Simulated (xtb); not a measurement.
Someone meant to run GFN2-xTB with ALPB(water) run with xtb 6.7.1 on C2H2Cl, charge -1, singlet, at the geometry of the source list.

Here is a job for xtb.
```
$ xtb mol.xyz --gfn 2 --chrg -1 --uhf 0 --alpb water --json

# file mol.xyz
5

C    -0.30653300   -0.14551000    0.00000000
C     0.99669000    0.12698100    0.00000000
Cl   -0.93808800   -1.75650600    0.00000000
H    -1.07763100    0.61543700
H     1.32556300    1.15959900    0.00000000
```

It wrote (shortened):

```
########################################################################
[ERROR] Program stopped due to fatal error
-2- reading geometry input 'mol.xyz' failed
-1- Error: Could not parse coordinates from xyz file
 --> mol.xyz:6:31
  |
6 | H    -1.07763100    0.61543700
  |                               ^ expected real value
  |
########################################################################
```

Question: Diagnose this run.

Answer: The z coordinate of atom 4 was lost. The program stops before any SCF cycle: `-1- Error: Could not parse coordinates from xyz file`. Mend: give three coordinates.
```diff
-H    -1.07763100    0.61543700
+H     -1.07763100     0.61543700     0.00000000
```
The mended run converges to -10.01754 Eh.
